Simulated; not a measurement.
Job for the program: R-CCSD(T)/aug-cc-pVDZ on NH3 (SMILES N) with ghost functions, monomers drawn apart or pushed together.

Input:
```yaml
crystal:
  periodic: [false, false, false]
  atoms:
    - {symbol: N, position_ang: [-0.20289106, -0.03619853, 0.25073189]}
    - {symbol: H, position_ang: [0.01978596, 0.13166488, 1.23082627]}
    - {symbol: H, position_ang: [0.61315511, -0.45501647, -0.18129993]}
    - {symbol: H, position_ang: [-0.33970917, 0.86601874, -0.19108999]}
basis:
  gaussian:
    orbitals: aug-cc-pVDZ
    ghost_atoms:
      - {symbol: N, position_ang: [-0.07560429, 0.08071135, 3.80150315]}
      - {symbol: H, position_ang: [-0.89815209, -0.50950246, 3.74457647]}
      - {symbol: H, position_ang: [0.62404085, -0.42081898, 4.33647272]}
      - {symbol: H, position_ang: [-0.32871038, 0.90782076, 4.32977113]}
magnetization: {spin_polarized: false}
correlation: {method: ccsd_t, electrons: outside_noble_gas}
scf: {lower_state_search: off}
```

It printed:

```
WARN dft: RAYON_NUM_THREADS=2 ignored (pool sized by the plan → 2); use --threads N
Functional definition: HF
these checks for a lower state are left out or cut short: stability, starts, cluster_reference, orbital_swaps, neighbouring_geometries, increment
integrals: 0.11 GiB planned
861 factors; integrals over basis functions are off by at most 9.1e-4 eV
mean field: 0.14 GiB planned
mean field evaluation 1: about -1527.4396 eV, gradient 3.1e1 eV
mean field evaluation 2: about -1527.4393 eV, gradient 3.1e1 eV
mean field evaluation 4: about -1529.4122 eV, gradient 1.6e0 eV
mean field evaluation 8: about -1529.4239 eV, gradient 6.6e-4 eV
mean field -1529.42386615 eV, -56.2052904002 hartree, gradient 2.7e-6 eV, S^2 0.000000; 0 other end points of the search recorded, 0 dependent functions left out
1 core orbitals not correlated
reference -1529.42386615 eV, -56.2052904002 hartree; 4, 4 occupied and 95, 95 virtual orbitals, 861 factors
second order -5.43687908 eV of doubles, -0.00000000 eV of singles
coupled cluster: 0.38 GiB planned
cycle   1  -5.69428401 eV  change   -2.6e-1 eV  update   4.4e-2
cycle   2  -5.82045701 eV  change   -1.3e-1 eV  update   1.3e-2
cycle   3  -5.84614542 eV  change   -2.6e-2 eV  update   5.5e-3
cycle   4  -5.84540812 eV  change    7.4e-4 eV  update   1.3e-3
cycle   5  -5.84535701 eV  change    5.1e-5 eV  update   4.9e-4
cycle   6  -5.84537050 eV  change   -1.3e-5 eV  update   1.5e-4
cycle   7  -5.84533116 eV  change    3.9e-5 eV  update   6.3e-5
cycle   8  -5.84531978 eV  change    1.1e-5 eV  update   2.7e-5
cycle   9  -5.84531950 eV  change    2.8e-7 eV  update   1.1e-5
cycle  10  -5.84531802 eV  change    1.5e-6 eV  update   3.7e-6
perturbative correction -0.14987071 eV, -0.0055076471 hartree
Total energy: -1535.41905488 eV, -56.4256095224 hartree
Checks for a lower state left out: stability, starts, cluster_reference, orbital_swaps, neighbouring_geometries, increment
```

The calculation finished and met its thresholds.

Cost: very roughly 2.0 core-seconds.
